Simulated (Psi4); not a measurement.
**SiH2O (oxosilane): B3LYP/def2-TZVPP**

What is the vertical ionisation energy of SiH2O (oxosilane) at B3LYP/def2-TZVPP? 

The results are computed with Psi4 1.11.

2 further runs of the same task are left out: 2 set aside as unsound or not needed.

### 1 The molecule

The species is SiH2O (4 atoms), meant as a singlet with charge 0. SMILES: `O=[SiH2]`. Geometry: relaxed at PBE0-D4/def2-TZVP.

Bond lengths: O1–Si2 1.516 Å, Si2–H3 1.485 Å, Si2–H4 1.486 Å. Angles: O1–Si2–H3 124.0°, O1–Si2–H4 124.0°, H3–Si2–H4 111.9°.

### 2 Energy and gradient at B3LYP/def2-TZVPP

The input, h2osi.json:

```json
{
  "schema_name": "qcschema_input",
  "schema_version": 1,
  "molecule": {
    "schema_name": "qcschema_molecule",
    "schema_version": 2,
    "symbols": ["O", "Si", "H", "H"],
    "geometry": [-0.53517044, 0.78140175, 2.77695254, -0.01266117, 0.01851932, 0.06595144, 0.83129052, -2.54357136, -0.71091497, -0.28345892, 1.7436503, -2.13217799],
    "molecular_charge": 0,
    "molecular_multiplicity": 1,
    "fix_symmetry": "c1"
  },
  "driver": "gradient",
  "model": {
    "method": "b3lyp",
    "basis": "def2-TZVPP"
  },
  "keywords": {
    "puream": true,
    "e_convergence": 1e-09,
    "d_convergence": 1e-08,
    "scf_type": "pk",
    "dft_radial_points": 99,
    "dft_spherical_points": 590
  }
}
```

On the command line:

```console
$ psi4 --qcschema h2osi.json -n 1 --memory 2200MB
```

stdout:

```text
[...]
  Running in c1 symmetry.
[...]
  Nuclear repulsion =   52.484790023665980
[...]
  Multiplicity = 1
[...]
  Nalpha       = 12
  Nbeta        = 12
[...]
    Number of basis functions: 101
[...]
   @RKS iter   1:  -365.67038140825474   -2.25577e-01   8.85184e-03 DIIS/ADIIS
[...]
   @RKS iter  11:  -365.97184539058975   -3.00133e-11   3.91447e-09 DIIS
[...]
    Orbital Energies [Eh]
    ---------------------
    Doubly Occupied:
       1A    -66.154096     2A    -19.097085     3A     -5.316258
       4A     -3.679233     5A     -3.671750     6A     -3.670751
       7A     -0.931485     8A     -0.529725     9A     -0.402589
      10A     -0.360451    11A     -0.327440    12A     -0.295491
[...]
  @RKS Final Energy:  -365.97184539058975
   => Energetics <=
    Nuclear Repulsion Energy =             52.4847900236659797
    One-Electron Energy =                -610.5917083075341907
    Two-Electron Energy =                 216.5618461432543995
    DFT Exchange-Correlation Energy =     -24.4267732499759198
    Empirical Dispersion Energy =           0.0000000000000000
    VV10 Nonlocal Energy =                  0.0000000000000000
    Total Energy =                       -365.9718453905897491
[...]
 Multipole Moments:
 ------------------------------------------------------------------------------------
     Multipole            Electronic (a.u.)      Nuclear  (a.u.)        Total (a.u.)
 ------------------------------------------------------------------------------------
 L = 1.  Multiply by 2.5417464519 to convert [e a0] to [Debye]
 Dipole X            :         -0.1900657            0.4532372            0.2631716
 Dipole Y            :          0.2775629           -0.6618064           -0.3842434
 Dipole Z            :          0.9869255           -2.3521705           -1.3652450
 Magnitude           :                                                    1.4424965
[...]
  -Total Gradient:
     Atom            X                  Y                   Z
    ------   -----------------  -----------------  -----------------
       1        0.000632668960    -0.000924822437    -0.003292961785
       2       -0.000946464988     0.001370232595     0.004980917061
       3        0.000509874149    -0.001583457972    -0.000385162573
       4       -0.000195598504     0.001137347898    -0.001305276641
[...]
```

The result, in JSON:

```text
{
 "driver": "gradient",
 "model": {
  "method": "b3lyp",
  "basis": "def2-TZVPP"
 },
 "success": true,
 "return_result": [0.0006326689604470997, -0.0009248224365708962, -0.0032929617846996218, -0.0009464649876335662, 0.001370232594848586, 0.0049809170614830145, 0.0005098741490524618, -0.0015834579723397746, -0.0003851625729060053, -0.0001955985040950816, 0.0011373478975656992, -0.0013052766408594152],
 "properties": {
  "calcinfo_nbasis": 101,
  "calcinfo_nmo": 101,
  "calcinfo_nalpha": 12,
  "calcinfo_nbeta": 12,
  "calcinfo_natom": 4,
  "nuclear_repulsion_energy": 52.48479002366598,
  "return_energy": -365.97184539058975,
  "return_gradient": [0.0006326689604470997, -0.0009248224365708962, -0.0032929617846996218, -0.0009464649876335662, 0.001370232594848586, 0.0049809170614830145, 0.0005098741490524618, -0.0015834579723397746, -0.0003851625729060053, -0.0001955985040950816, 0.0011373478975656992, -0.0013052766408594152],
  "scf_one_electron_energy": -610.5917083075342,
  "scf_two_electron_energy": 216.5618461432544,
  "scf_xc_energy": -24.42677324997592,
  "scf_dipole_moment": [0.2631715600335447, -0.38424341414714497, -1.3652450224813761],
  "scf_total_energy": -365.97184539058975,
  "scf_total_gradient": [0.0006326689604470997, -0.0009248224365708962, -0.0032929617846996218, -0.0009464649876335662, 0.001370232594848586, 0.0049809170614830145, 0.0005098741490524618, -0.0015834579723397746, -0.0003851625729060053, -0.0001955985040950816, 0.0011373478975656992, -0.0013052766408594152],
  "scf_iterations": 11
 }
}
```

It took 12 s on 1 thread of Intel Xeon 6975P-C (Granite Rapids), shared host; peak memory 0.97 GiB.

### 3 The doublet cation, same level

The input, job.in:

```
memory 2200 mb

molecule m {
  1 2
  O     -0.283200     0.413500     1.469500
  Si    -0.006700     0.009800     0.034900
  H      0.439900    -1.346000    -0.376200
  H     -0.150000     0.922700    -1.128300
  symmetry c1
  no_reorient
  no_com
}

set {
  basis def2-TZVPP
  reference uks
  puream true
  e_convergence 1e-09
  d_convergence 1e-08
  scf_type pk
  dft_radial_points 99
  dft_spherical_points 590
  maxiter 100
}

result, w = gradient("b3lyp", return_wfn=True)
oeprop(w, "DIPOLE", "QUADRUPOLE", "LOWDIN_CHARGES", title="B3LYP")
```

On the command line:

```console
$ psi4 -n 1 job.in job.out
```

job.out:

```text
[...]
  Running in c1 symmetry.
[...]
  Nuclear repulsion =   52.484789994440838
[...]
  Multiplicity = 2
[...]
  Nalpha       = 12
  Nbeta        = 11
[...]
    Number of basis functions: 101
[...]
   @UKS iter   1:  -365.25892921223488    1.85875e-01   8.20034e-03 DIIS/ADIIS
[...]
   @UKS iter  13:  -365.57545361888634   -4.94538e-12   6.65213e-09 DIIS
[...]
   @S^2 Observed:                7.574695735E-01
[...]
    Orbital Energies [Eh]
    ---------------------
    Alpha Occupied:
       1A    -66.460406     2A    -19.492544     3A     -5.623202
       4A     -3.985874     5A     -3.978888     6A     -3.977258
       7A     -1.322543     8A     -0.816286     9A     -0.740009
      10A     -0.703823    11A     -0.678192    12A     -0.645739
    Alpha Virtual:
      13A     -0.351475    14A     -0.274258    15A     -0.208672
      16A     -0.143705    17A     -0.092930    18A     -0.079917
      19A     -0.063819    20A     -0.027649    21A     -0.013043
      22A      0.022442    23A      0.070513    24A      0.104658
      25A      0.134199    26A      0.195131    27A      0.275769
[...]
  @UKS Final Energy:  -365.57545361888634
   => Energetics <=
    Nuclear Repulsion Energy =             52.4847899944408383
    One-Electron Energy =                -602.8695426640192636
    Two-Electron Energy =                 208.9810661173111441
    DFT Exchange-Correlation Energy =     -24.1717670666190472
    Empirical Dispersion Energy =           0.0000000000000000
    VV10 Nonlocal Energy =                  0.0000000000000000
    Total Energy =                       -365.5754536188863995
[...]
  -Total Gradient:
     Atom            X                  Y                   Z
    ------   -----------------  -----------------  -----------------
       1        0.013151425719    -0.019202854006    -0.068240059634
       2       -0.016566392418     0.024176634709     0.086016169099
       3        0.000583902654     0.001830822203    -0.010311159651
       4        0.002831461334    -0.006805182467    -0.007467006597
[...]
 Multipole Moments:
 ------------------------------------------------------------------------------------
     Multipole            Electronic (a.u.)      Nuclear  (a.u.)        Total (a.u.)
 ------------------------------------------------------------------------------------
 L = 1.  Multiply by 2.5417464519 to convert [e a0] to [Debye]
 Dipole X            :          3.9965020           -3.9107882            0.0857138
 Dipole Y            :         -5.8356486            5.7105634           -0.1250852
 Dipole Z            :        -20.7402831           20.2958476           -0.4444356
 Magnitude           :                                                    0.4695914
 L = 2.  Multiply by 1.3450342976 to convert [e a0^2] to [Debye ang]
 Quadrupole XX       :        -13.5152741            3.0648964          -10.4503777
 Quadrupole XY       :          5.9577908           -5.9574476            0.0003432
[...]
```

It took 19 s on 1 thread of Intel Xeon 6975P-C (Granite Rapids), shared host; peak memory 0.97 GiB.

### 4 Summary of results

At B3LYP/def2-TZVPP:

| quantity | value |
| --- | --- |
| singlet SiH2O: total energy | -365.97185 Eh |
| singlet SiH2O: dipole moment | 3.67 D |
| singlet SiH2O: HOMO energy | -8.04 eV |
| singlet SiH2O: LUMO energy | -2.44 eV |
| singlet SiH2O: HOMO–LUMO gap | 5.60 eV |
| singlet SiH2O: largest force on an atom | 0.270 eV/Å |
| doublet cation: total energy | -365.57545 Eh |
| doublet cation: HOMO energy (highest over α and β) | -17.57 eV |
| doublet cation: LUMO energy (lowest over α and β) | -13.61 eV |
| doublet cation: ⟨S²⟩ | 0.757 |
| doublet cation: largest force on an atom | 4.673 eV/Å |
| vertical ionisation energy (to the doublet cation) | 10.786 eV |

In words: Removing an electron at fixed nuclei costs 10.79 eV (1041 kJ/mol). The largest force (singlet SiH2O) is 0.27 eV/Å: the shape isn't a stationary point for this species at this level. The negative HOMO energy of the first species, 8.04 eV, lies 2.75 eV below that difference.
